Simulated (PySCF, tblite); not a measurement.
# CHCl₃: deprotonation, NMR shifts

What do calculations give for the deprotonation, NMR shifts of CHCl₃ (`ClC(Cl)Cl`)?

Programs: tblite 0.8.0 and PySCF 2.14.0, with routines of our own; each step states its level. All values are computed. Atoms count from 0.

### 1 The starting structure

5 atoms, charge 0, multiplicity 1; geometry from: start built from the parent or by distance geometry.

### 2 Relaxing the molecule with GFN2-xTB

Job settings and geometry (Å):

```
{"job": {"kind": "relax", "xc": "GFN2-xTB", "basis": "xTB"}, "charge": 0, "multiplicity": 1}
Cl    -0.768900     1.471300    -0.463300
C     -0.032000     0.007400     0.115100
Cl    -0.874900    -1.441400    -0.432800
Cl     1.642700    -0.046500    -0.515500
H      0.050400     0.014900     1.262100
```

On the command line:

```bash
OMP_NUM_THREADS=1 python redox_run.py task.json out
```

One launch serves the whole session: the jobs run in the order shown.

Standard output:

```text
step      E/eV     max force
  0    -443.01601    1.450
  1    -443.06000    0.618
  2    -443.07142    0.483
  3    -443.07624    0.384
  4    -443.08222    0.198
  5    -443.08321    0.150
  6    -443.08432    0.041
  7    -443.08437    0.031
  8    -443.08441    0.024
  9    -443.08446    0.024
 10    -443.08448    0.015
 11    -443.08449    0.005
```

The steps of the relaxation:

| step | energy from step 0 (eV) | largest force (eV/Å) |
| --- | --- | --- |
| 0 | 0.0000 | 1.4498 |
| 1 | -0.0440 | 0.6183 |
| 2 | -0.0554 | 0.4828 |
| 3 | -0.0602 | 0.3845 |
| 4 | -0.0662 | 0.1985 |
| 5 | -0.0672 | 0.1500 |
| 6 | -0.0683 | 0.0413 |
| 7 | -0.0684 | 0.0312 |
| 8 | -0.0684 | 0.0237 |
| 9 | -0.0684 | 0.0244 |
| 10 | -0.0685 | 0.0147 |
| 11 | -0.0685 | 0.0051 |

Distances of close pairs at the start and the end, largest changes first:

| bond | before (Å) | after (Å) | change (Å) |
| --- | --- | --- | --- |
| C1–H4 | 1.150 | 1.091 | -0.059 |
| Cl0–C1 | 1.738 | 1.769 | +0.031 |
| C1–Cl3 | 1.790 | 1.769 | -0.021 |
| C1–Cl2 | 1.763 | 1.769 | +0.006 |

The next job starts from the end point, and lists it.

### 3 Infrared spectrum with GFN2-xTB

Job settings and geometry (Å):

```
{"job": {"kind": "ir", "xc": "GFN2-xTB", "basis": "xTB"}, "charge": 0, "multiplicity": 1}
Cl    -0.800714     1.473160    -0.446155
C      0.006409     0.002402     0.115630
Cl    -0.889874    -1.428520    -0.413394
Cl     1.665347    -0.055111    -0.496915
H      0.036076     0.013775     1.206463
```

Standard output:

```text
mode    cm-1     km/mol
  1     228.5      4.25
  2     228.7      4.19
  3     335.9      3.02
  4     641.9      5.17
  5     642.1      5.27
  6     643.0      0.82
  7    1119.7     65.71
  8    1119.9     65.91
  9    2934.2      6.68
ZPE 47.216  H(298)-E 62.047  G(298)-E -27.255 kJ/mol  S 299.52 J/(mol K)
```

Which atoms move in the most intense modes:

| cm⁻¹ | km/mol | atoms |
| --- | --- | --- |
| 228 | 4.2 | Cl2 35 %, Cl0 33 %, Cl3 26 % |
| 229 | 4.2 | Cl3 37 %, Cl0 30 %, Cl2 28 % |
| 336 | 3.0 | Cl3 27 %, Cl0 27 %, Cl2 27 %, C1 17 % |
| 642 | 5.2 | C1 78 % |
| 642 | 5.3 | C1 78 %, Cl0 11 % |
| 1120 | 65.7 | H4 94 % |
| 1120 | 65.9 | H4 94 % |
| 2934 | 6.7 | H4 93 % |

### 4 Optimising the geometry at PBE0-D3(BJ)/ma-def2-SVP

Job settings and geometry (Å):

```
{"job": {"xc": "PBE0", "basis": "ma-def2-SVP", "d3": "d3bj", "grid": 1, "kind": "geom"}, "charge": 0, "multiplicity": 1}
Cl    -0.800714     1.473160    -0.446155
C      0.006409     0.002402     0.115630
Cl    -0.889874    -1.428520    -0.413394
Cl     1.665347    -0.055111    -0.496915
H      0.036076     0.013775     1.206463
```

Standard output:

```text
step   0  E = -1418.35100846  max force = 0.010986
step   1  E = -1418.35125852  max force = 0.004645
step   2  E = -1418.35129408  max force = 0.000682
step   3  E = -1418.35129357  max force = 0.000937
step   4  E = -1418.35128401  max force = 0.001607
step   5  E = -1418.35128661  max force = 0.001413
step   6  E = -1418.35129000  max force = 0.000988
step   7  E = -1418.35129243  max force = 0.000062
optimisation converged
```

Wall time 15 s (1 thread of Arm Neoverse V2, shared host).

Step by step:

| step | energy from step 0 (eV) | largest force component (eV/Å) |
| --- | --- | --- |
| 0 | 0.0000 | 0.5649 |
| 1 | -0.0068 | 0.2389 |
| 2 | -0.0078 | 0.0351 |
| 3 | -0.0078 | 0.0482 |
| 4 | -0.0075 | 0.0826 |
| 5 | -0.0076 | 0.0727 |
| 6 | -0.0077 | 0.0508 |
| 7 | -0.0077 | 0.0032 |

Distances of close pairs at the start and the end, largest changes first:

| bond | before (Å) | after (Å) | change (Å) |
| --- | --- | --- | --- |
| C1–H4 | 1.091 | 1.095 | +0.004 |
| C1–Cl2 | 1.769 | 1.767 | -0.003 |
| C1–Cl3 | 1.769 | 1.767 | -0.003 |
| Cl0–C1 | 1.769 | 1.767 | -0.002 |

The end geometry stands in the next job.

| at the end point | value |
| --- | --- |
| point group (found at 0.08 Å tolerance) | C3v |
| rotational constants (GHz, main isotopes) | 3.277, 3.275, 1.699 |
| dipole moment (D) | 1.22 |

### 5 Harmonic vibrations (CHCl3): PBE0-D3(BJ)/ma-def2-SVP

Job settings and geometry (Å):

```
{"job": {"xc": "PBE0", "basis": "ma-def2-SVP", "d3": "d3bj", "grid": 2, "kind": "hessian"}, "charge": 0, "multiplicity": 1}
Cl    -0.838346     1.347787    -0.713636
C      0.004099     0.020788     0.093640
Cl    -0.841308    -1.512248    -0.143030
Cl     1.685578    -0.085736    -0.438229
H      0.008655     0.235131     1.167473
```

Standard output:

```text
coarse grid: 6584 points
cycle   1  E = -1418.1493952777  dE =  4.247e-01  |g| = 4.750e-01  |ddm| = 2.584e+00
cycle   2  E = -1418.0272929612  dE =  1.221e-01  |g| = 8.776e-01  |ddm| = 1.270e+00
cycle   3  E = -1418.2100757675  dE = -1.828e-01  |g| = 2.354e-02  |ddm| = 8.281e-01
cycle   4  E = -1418.2101907109  dE = -1.149e-04  |g| = 1.109e-02  |ddm| = 5.555e-02
cycle   5  E = -1418.2102227022  dE = -3.199e-05  |g| = 8.276e-04  |ddm| = 1.980e-02
cycle   6  E = -1418.2102229266  dE = -2.245e-07  |g| = 2.983e-04  |ddm| = 2.910e-03
final grid: 51824 points
cycle   7  E = -1418.3512674786  dE = -8.258e-06  |g| = 3.697e-03  |ddm| = 1.797e-02
cycle   8  E = -1418.3512639814  dE =  3.497e-06  |g| = 5.286e-03  |ddm| = 9.221e-03
cycle   9  E = -1418.3512709119  dE = -6.931e-06  |g| = 7.118e-04  |ddm| = 5.749e-03
cycle  10  E = -1418.3512710383  dE = -1.264e-07  |g| = 4.885e-05  |ddm| = 9.617e-04
cycle  11  E = -1418.3512710389  dE = -5.930e-10  |g| = 1.131e-05  |ddm| = 1.295e-04
cycle  12  E = -1418.3512710389  dE = -2.410e-11  |g| = 3.178e-06  |ddm| = 2.717e-05
converged SCF energy = -1418.3512710389

mode    cm-1
  1     264.2
  2     264.4
  3     375.4
  4     681.3
  5     779.4
  6     780.0
  7    1226.9
  8    1227.3
  9    3193.2
ZPE 52.588  H(298)-E 66.670  G(298)-E -21.287 kJ/mol  S 295.01 J/(mol K)
```

Wall time 40 s (1 thread of Arm Neoverse V2, shared host); peak memory 1.1 GiB.

Zero-point energy 52.59 kJ/mol (xTB gave 47.22).

### 6 Single point (CHCl3): wB97X-D3(BJ)/ma-def2-TZVP

Geometry: PBE0-D3(BJ)/ma-def2-SVP.

Job settings and geometry (Å):

```
{"job": {"kind": "sp", "xc": "wB97X", "basis": "ma-def2-TZVP", "d3": "d3bj", "grid": 2}, "charge": 0, "multiplicity": 1}
Cl    -0.838346     1.347787    -0.713636
C      0.004099     0.020788     0.093640
Cl    -0.841308    -1.512248    -0.143030
Cl     1.685578    -0.085736    -0.438229
H      0.008655     0.235131     1.167473
```

Standard output:

```text
coarse grid: 6584 points
cycle   1  E = -1419.2602972776  dE =  5.533e-01  |g| = 7.115e-01  |ddm| = 1.654e+00
cycle   2  E = -1419.2062278690  dE =  5.407e-02  |g| = 9.542e-01  |ddm| = 9.293e-01
cycle   3  E = -1419.3990731224  dE = -1.928e-01  |g| = 4.478e-02  |ddm| = 4.721e-01
cycle   4  E = -1419.3998699955  dE = -7.969e-04  |g| = 9.811e-03  |ddm| = 6.042e-02
cycle   5  E = -1419.3999436789  dE = -7.368e-05  |g| = 3.941e-03  |ddm| = 2.596e-02
cycle   6  E = -1419.3999521782  dE = -8.499e-06  |g| = 1.122e-03  |ddm| = 7.977e-03
final grid: 51824 points
cycle   7  E = -1419.3877471592  dE = -3.270e-05  |g| = 7.468e-03  |ddm| = 2.321e-02
cycle   8  E = -1419.3877500139  dE = -2.855e-06  |g| = 3.214e-03  |ddm| = 4.987e-03
cycle   9  E = -1419.3877508005  dE = -7.866e-07  |g| = 2.209e-04  |ddm| = 1.999e-03
cycle  10  E = -1419.3877508190  dE = -1.842e-08  |g| = 1.018e-04  |ddm| = 2.842e-04
cycle  11  E = -1419.3877508240  dE = -5.010e-09  |g| = 5.239e-05  |ddm| = 1.711e-04
converged SCF energy = -1419.3877508240
```

Wall time 4 s (1 thread of Arm Neoverse V2, shared host).

### 7 Relaxing the molecule with GFN2-xTB

This step treats CCl3−, `Cl[C-](Cl)Cl`.

Job settings and geometry (Å):

```
{"job": {"kind": "relax", "xc": "GFN2-xTB", "basis": "xTB"}, "charge": -1, "multiplicity": 1}
Cl    -0.822100     1.341700    -0.718900
C     -0.006600     0.029400     0.070600
Cl    -0.823900    -1.519900    -0.139800
Cl     1.683100    -0.071100    -0.458800
```

Standard output:

```text
step      E/eV     max force
  0    -435.02136    2.541
  1    -435.14172    1.864
  2    -435.26649    0.461
  3    -435.27552    0.420
  4    -435.29409    0.129
  5    -435.29496    0.040
  6    -435.29504    0.029
  7    -435.29508    0.024
  8    -435.29512    0.014
  9    -435.29513    0.013
 10    -435.29514    0.010
 11    -435.29514    0.007
```

The steps of the relaxation:

| step | energy from step 0 (eV) | largest force (eV/Å) |
| --- | --- | --- |
| 0 | 0.0000 | 2.5407 |
| 1 | -0.1204 | 1.8644 |
| 2 | -0.2451 | 0.4608 |
| 3 | -0.2542 | 0.4199 |
| 4 | -0.2727 | 0.1294 |
| 5 | -0.2736 | 0.0397 |
| 6 | -0.2737 | 0.0294 |
| 7 | -0.2737 | 0.0244 |
| 8 | -0.2738 | 0.0142 |
| 9 | -0.2738 | 0.0130 |
| 10 | -0.2738 | 0.0105 |
| 11 | -0.2738 | 0.0071 |

Close pairs (by a distance rule), those that changed most:

| bond | before (Å) | after (Å) | change (Å) |
| --- | --- | --- | --- |
| Cl0–C1 | 1.735 | 1.822 | +0.087 |
| C1–Cl2 | 1.764 | 1.823 | +0.058 |
| C1–Cl3 | 1.774 | 1.823 | +0.049 |

The final coordinates are the input of the step that follows.

### 8 Harmonic vibrations with GFN2-xTB

Job settings and geometry (Å):

```
{"job": {"kind": "ir", "xc": "GFN2-xTB", "basis": "xTB"}, "charge": -1, "multiplicity": 1}
Cl    -0.833362     1.321052    -0.772883
C      0.011292     0.055090     0.229330
Cl    -0.820999    -1.509112    -0.197975
Cl     1.673560    -0.086894    -0.505435
```

Standard output:

```text
mode    cm-1     km/mol
  1     229.2      0.05
  2     229.3      0.06
  3     333.8      0.00
  4     549.5     17.93
  5     550.1     17.80
  6     609.9      4.07
ZPE 14.964  H(298)-E 29.990  G(298)-E -59.566 kJ/mol  S 300.37 J/(mol K)
```

The strongest bands and the atoms that carry them (share of the mass-weighted mode):

| cm⁻¹ | km/mol | atoms |
| --- | --- | --- |
| 229 | 0.1 | Cl3 36 %, Cl0 31 %, Cl2 30 % |
| 550 | 17.9 | C1 84 % |
| 550 | 17.8 | C1 84 % |
| 610 | 4.1 | C1 77 % |

### 9 Optimising the geometry at PBE0-D3(BJ)/ma-def2-SVP

This step treats CCl₃−, `Cl[C-](Cl)Cl`.

Job settings and geometry (Å):

```
{"job": {"xc": "PBE0", "basis": "ma-def2-SVP", "d3": "d3bj", "grid": 1, "kind": "geom"}, "charge": -1, "multiplicity": 1}
Cl    -0.833362     1.321052    -0.772883
C      0.011292     0.055090     0.229330
Cl    -0.820999    -1.509112    -0.197975
Cl     1.673560    -0.086894    -0.505435
```

Standard output:

```text
step   0  E = -1417.76314423  max force = 0.020323
step   1  E = -1417.76586984  max force = 0.006003
step   2  E = -1417.76615228  max force = 0.000463
step   3  E = -1417.76615524  max force = 0.000050
optimisation converged
```

Run time: 6.5 s. Hardware: 1 thread of Arm Neoverse V2, shared host.

Step by step:

| step | energy from step 0 (eV) | largest force component (eV/Å) |
| --- | --- | --- |
| 0 | 0.0000 | 1.0451 |
| 1 | -0.0742 | 0.3087 |
| 2 | -0.0819 | 0.0238 |
| 3 | -0.0819 | 0.0026 |

Distances of close pairs at the start and the end, largest changes first:

| bond | before (Å) | after (Å) | change (Å) |
| --- | --- | --- | --- |
| Cl0–C1 | 1.822 | 1.891 | +0.069 |
| C1–Cl2 | 1.823 | 1.891 | +0.068 |
| C1–Cl3 | 1.823 | 1.890 | +0.067 |

The end geometry stands in the next job.

| at the end point | value |
| --- | --- |
| point group (found at 0.08 Å tolerance) | C3v |
| rotational constants (GHz, main isotopes) | 3.158, 3.157, 1.652 |

### 10 Harmonic vibrations (CCl3−): PBE0-D3(BJ)/ma-def2-SVP

Job settings and geometry (Å):

```
{"job": {"xc": "PBE0", "basis": "ma-def2-SVP", "d3": "d3bj", "grid": 2, "kind": "hessian"}, "charge": -1, "multiplicity": 1}
Cl    -0.853742     1.347531    -0.801908
C      0.015387     0.069567     0.287567
Cl    -0.839573    -1.546849    -0.192520
Cl     1.714393    -0.093095    -0.524885
```

Standard output:

```text
coarse grid: 5960 points
cycle   1  E = -1417.5670271925  dE =  1.922e-02  |g| = 4.350e-01  |ddm| = 2.762e+00
cycle   2  E = -1417.4644902080  dE =  1.025e-01  |g| = 7.902e-01  |ddm| = 1.654e+00
cycle   3  E = -1417.6231772878  dE = -1.587e-01  |g| = 8.493e-02  |ddm| = 9.407e-01
cycle   4  E = -1417.6251805100  dE = -2.003e-03  |g| = 2.325e-02  |ddm| = 1.825e-01
cycle   5  E = -1417.6253337032  dE = -1.532e-04  |g| = 4.307e-03  |ddm| = 3.578e-02
cycle   6  E = -1417.6253396252  dE = -5.922e-06  |g| = 8.521e-04  |ddm| = 1.356e-02
final grid: 46448 points
cycle   7  E = -1417.7661301285  dE = -5.631e-06  |g| = 3.878e-03  |ddm| = 2.098e-02
cycle   8  E = -1417.7661220381  dE =  8.090e-06  |g| = 6.625e-03  |ddm| = 1.575e-02
cycle   9  E = -1417.7661345553  dE = -1.252e-05  |g| = 7.661e-04  |ddm| = 9.346e-03
cycle  10  E = -1417.7661347083  dE = -1.530e-07  |g| = 7.761e-05  |ddm| = 1.231e-03
cycle  11  E = -1417.7661347105  dE = -2.134e-09  |g| = 1.861e-05  |ddm| = 2.286e-04
cycle  12  E = -1417.7661347108  dE = -2.899e-10  |g| = 7.178e-06  |ddm| = 1.166e-04
cycle  13  E = -1417.7661347108  dE = -1.774e-11  |g| = 2.866e-06  |ddm| = 2.077e-05
converged SCF energy = -1417.7661347108

mode    cm-1
  1     223.4
  2     223.5
  3     301.4
  4     509.7
  5     510.3
  6     558.5
ZPE 13.917  H(298)-E 29.310  G(298)-E -61.103 kJ/mol  S 303.25 J/(mol K)
```

It took 29 s on 1 thread of Arm Neoverse V2, shared host; peak memory 0.98 GiB.

Zero-point energy 13.92 kJ/mol (xTB gave 14.96).

[end of part 1 of 2]
